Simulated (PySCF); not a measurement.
An unknown is described by computed data only.

Formula: C3H2O.

| Quantity | Value |
| --- | --- |
| Couplings | largest of the computed one-bond spin–spin couplings (means over like bonds): 13C–1H +217.4 (×2), 17O–13C +35.0, 13C–13C +30.7 (×2), 13C–13C +24.5 Hz [B3LYP/pcJ-1] |
| 1H NMR | chemical shifts (computed TMS as zero) by class: 8.71 (2 H) ppm [GIAO HF/pcSseg-2] |
| XPS | C1s 292.3 (×2), C1s 294.1, O1s 537.7 eV [ΔSCF SCAN, pcX-2 on the ionised atom, pcseg-1 elsewhere, spin-free X2C] |
| Dipole | 4.92 D [HF/pcSseg-2] |
| Rotational structure | rotational constants A, B, C: 32.083, 7.844, 6.303 GHz [PBE0-D3(BJ)/def2-SVP] |
| 13C NMR | chemical shifts (computed TMS as zero) by class: 160.7 (2 C), 152.7 (1 C) ppm [GIAO HF/pcSseg-2] |
| NMR, other nuclei | isotropic shieldings of nuclei other than C and H, by class: 55 (1 O) ppm [GIAO HF/pcSseg-2] |

Gas-phase values; electronic properties from PySCF, density fitting. Levels stand in brackets. Geometry: PBE0-D3(BJ)/def2-SVP; no solvent, vibrations or thermal averaging. NMR values are class means; diastereotopic atoms form classes of their own.

Question: What is the compound? Reason from the data.

Answer: Numbering: `[O:1]=[c:2]1[cH:3][cH:4]1`. Its formula, C3H2O, gives 3 degrees of unsaturation: 1 ring and 2 π bonds in the structure found (Kekulé form). 3 carbons fall into 2 classes; from least to most shielded: unsaturated ring CH carbon [C3/C4] (160.7 ppm, 2 C), ring carbonyl carbon [C2] (152.7 ppm). All hydrogens form one class (8.71 ppm): hydrogen on carbon. The other shieldings belong to: 55 ppm, carbonyl oxygen [O1]. The couplings run between: +217.4 Hz, unsaturated ring CH carbon [C3] and its hydrogen (with 1 like pair); +35.0 Hz, carbonyl oxygen [O1] and ring carbonyl carbon [C2]; +30.7 Hz, ring carbonyl carbon [C2] and unsaturated ring CH carbon [C3] (with 1 like pair); +24.5 Hz, unsaturated ring CH carbon [C3] and unsaturated ring CH carbon [C4]. The core levels belong to: C1s 292.3 eV, unsaturated ring CH carbon [C3/C4]; C1s 294.1 eV, ring carbonyl carbon [C2]; O1s 537.7 eV, carbonyl oxygen [O1]. The hole state at 292.3 eV has ⟨S²⟩ = 0.82 against 0.75, so that value is less sure. The optimised geometry has point group C2v and is an asymmetric top. Structure: cyclopropenone (`O=C1C=C1`). Computed isomers that give other values at the same levels: `C#CC=O` (rotational constant A: 68.459 GHz; this holds for the one conformer computed); `C=C=C=O` (core binding energies: C1s 291.0, C1s 292.1, C1s 293.9, O1s 539.2 eV). The assignments are read from this structure; whether some other isomer fits the data as well wasn't checked.

Cost: 6 timed runs behind this (inputs of 6 atoms) took 3.3 to 13 s of wall time each (median 7.4 s), on one thread of Arm Neoverse V1 or Intel Xeon Platinum 8581C (where recorded). For example: HF/pcSseg-2 NMR shielding, 3.3 s; B3LYP/pcJ-1 indirect spin-spin coupling, 6.3 s; PBE0-D3(BJ)/def2-SVP geometry optimisation (2 runs), 6.4 to 9.8 s each. The times give a sense of scale, and aren't a controlled comparison. Some hosts were shared with other jobs, which can slow a run.
